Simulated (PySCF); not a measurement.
Gas-phase reaction: 2 C₃H₆ (cyclic) + 2 H₂O = CH₃COOH + 4 CH₃

Computed with PySCF and rigid-rotor harmonic-oscillator thermochemistry at 1 bar. The comparison is the NASA 1993 polynomial table, which mixes measured and estimated data. † marks an energy on the PBE0/def2-TZVP geometry and frequencies; other levels use their own. MP2 and CCSD(T) freeze the core. Open shells (unrestricted): CH₃ (multiplicity 2); the rest are closed-shell singlets. B3LYP is the form with VWN-RPA correlation. MP2 isn't extrapolated to the basis-set limit. CCSD(T) isn't extrapolated to the basis-set limit.

```
level                ΔH°(298 K), kJ
-------------------  --------------
table                         532.4
B3LYP/def2-TZVP†         (withheld)
CCSD(T)/def2-SVP†        (withheld)
CCSD(T)/def2-TZVPP†           505.9
MP2/def2-SVP†                 502.4
PBE/def2-SVP             (withheld)
LDA/def2-TZVP†           (withheld)
ωB97M-V/def2-TZVP†            514.4
```

**Question.** Fill in the missing entries.

**Answer.** 
- B3LYP/def2-TZVP†, ΔH°(298 K), kJ: 443.4
- CCSD(T)/def2-SVP†, ΔH°(298 K), kJ: 463.7
- PBE/def2-SVP, ΔH°(298 K), kJ: 486.6
- LDA/def2-TZVP†, ΔH°(298 K), kJ: 652.5
